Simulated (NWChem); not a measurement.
pyridine (C5H5N); SMILES c1cccnc1

Program: NWChem. Structure relaxed at the PBE0/def2-SVP level. Level: B3LYP/def2-SVP with SMD (1 M gas to 1 M solution), gas-phase geometry.

```csv
solvent,dielectric constant,solvation free energy (kcal/mol),cavity-dispersion-structure term (kcal/mol),dipole in solution (D)
water,78.4,-3.5,1.3,2.95
cyclohexanone,15.6,-5.0,-0.5,2.89
benzene,2.27,-4.9,?,?
1-octanol,9.86,-4.4,-0.1,2.85
anisole,4.22,-5.0,-1.5,2.70
```

Question: Some entries are withheld; supply them.

Answer: 
- benzene, cavity-dispersion-structure term (kcal/mol): -2.4
- benzene, dipole in solution (D): 2.52
